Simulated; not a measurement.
Trial structure: [BeH]+, multiplicity 1.

```xyz
2

Be     0.4817     0.1073    -0.4800
H     -0.4817    -0.1073     0.4800
```
Charge +1, spin multiplicity 1.

What does the optimisation end at, by r2SCANh/def2-TZVP, unrestricted as run?

After 3 energy evaluations the energy has fallen by 0.58 kcal/mol and the intended bonds are there. The end point (C∞v): minimum.

Final geometry:
```xyz
2

Be     0.4615     0.1028    -0.4598
H     -0.4615    -0.1028     0.4598
```

No other multiplicity that converged ends lower. At the end point <S²> = 0.00. Bonds are judged by distance (1.2 times the sum of covalent radii, 1.32 for bridging hydrogen, 1.5 where pieces are held stiffly; atoms across a flat four-ring of two O, N, S or halogen bridges, and doubly bridged s-block atoms, are not joined).
